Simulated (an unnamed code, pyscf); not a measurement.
HO–SiH₂–PH₂ (SMILES O[SiH2]P) → HO–PH₂ (SMILES OP) + SiH₂ (SMILES [SiH2]) [singlet], a 1,1-elimination on the singlet surface: P–Si, O–Si broken, O–P formed. Structures and frequencies: ωB97X-D3(BJ)/def2-SVP in PySCF. Wave-function energies: unnamed code, frozen core, RHF or UHF references. In kJ/mol, from the reactant's lowest minimum found.

| level | barrier | reaction energy |
|---|---|---|
| B3LYP-D3(BJ)/def2-TZVP | 321.00 | +354.50 |
| PBE0-D3(BJ)/def2-TZVP | 324.59 | +375.23 |
| CCSD(T)/cc-pV(D+d)Z | 328.35 | +337.43 |
| CCSDT(Q)/cc-pV(D+d)Z | 326.25 | +337.34 |
| CCSD(T)/cc-pV(T+d)Z | 337.42 | +353.78 |
| CCSD(T)/cc-pV(Q+d)Z | 339.46 | +361.55 |

In cc-pV(D+d)Z, going from CCSD(T) to CCSDT(Q) shifts the barrier by -2.10 and the reaction energy by -0.09 kJ/mol. With HF in the quadruple-zeta basis and the correlation energy extrapolated as X⁻³ from X = 3, 4, CCSD(T) gives 340.63 and +366.51; adding the double-zeta shift gives ΔE‡ = 338.53 and ΔE = +366.41 kJ/mol, without core correlation, relativity or geometry relaxation at these levels. On the product side the descent ends in an adduct with a O–Si contact, 83.20 kJ/mol under the separated species and 45.63 kJ/mol under the saddle at ωB97X-D3(BJ)/def2-TZVP. At every level in the table the saddle lies under the separated products, which points to a path from their complex (located at ωB97X-D3(BJ) alone), and parting the products costs more than the saddle. What is counted as broken (O–Si) persists as a longer contact in the product adduct; parting that adduct is a step of its own. The same reactants have a lower exit, to H₂Si=PH + H₂O (highest point, the separated products, at +235.50 kJ/mol at ωB97M-D3(BJ)/def2-TZVP). One saddle was located; it need not be the lowest between these sides.
